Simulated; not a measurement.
The input, for the program:

```yaml
crystal:
  periodic: [false, false, false]
  atoms:
    - {symbol: Ge, position_ang: [0.000000, -0.142838, 0.680081]}
    - {symbol: Na, position_ang: [0.000000, 0.388875, -2.162651]}
    - {symbol: H, position_ang: [0.000000, 1.424276, 0.315239]}
basis:
  gaussian: {orbitals: cc-pVDZ}
hamiltonian: {xc: r2scan}
correlation: {active_space: {window: {electrons: 2, orbitals: 2}}}
```

```sh
$ dft run in.yaml --threads 1 --pin off --events-out ev --progress --plain --max-ram 2393MiB
```

Task: One thing in this input was set wrong on purpose, beside settings that are merely unusual. What is the gravest fault, and what does the program do?

Result: Active space on a functional. How the run ends: refused.
```
Error: invalid value for `correlation.active_space`: it starts from restricted Hartree–Fock orbitals; set hamiltonian.xc: hf without magnetization.spin_polarized
```

The run behind this (3 atoms in its input) lasted 0.03 s of wall time on one thread of Arm Neoverse V1. The host was shared with other jobs. The program was a development build.
